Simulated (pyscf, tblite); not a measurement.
Routes from H₂B–OH (SMILES BO)

Candidate steps break at most two bonds and form at most two. Each was searched with GFN2-xTB (tblite) first. PySCF, gas phase, ωB97X-D3(BJ)/def2-SVP geometries. Energies: ωB97M-D3(BJ)/def2-TZVP, kcal/mol, from the reactant's lowest minimum found, singlet surface; ΔG‡ with ideal gas, 1 atm, RRHO with modes under 100 cm⁻¹ raised to 100, one conformer, R ln 2 for chiral ones without a mode under 150 cm⁻¹.

| products | type | ΔE‡ | ΔE | ΔG‡ 298 K | ΔG‡ 900 K | ν‡ (cm⁻¹) |
|---|---|---|---|---|---|---|
| HB=O + H₂ | elimination | 59.8 | +15.3 | 55.3 | 55.4 | 1833i |
| B–OH [singlet] + H₂ | 1,1-elimination | 96.8 | +59.8 | 92.2 | 91.6 | 1510i |

Candidates for which no direct saddle was found, with how the search ended (this doesn't prove that none exists):
- BH + H₂O: products over 85 kcal/mol up at GFN2-xTB; not searched further

Plain bond fissions and candidates not yet searched are not listed, and one of them may be faster. Each barrier is that of the saddle found; lower ones may exist.
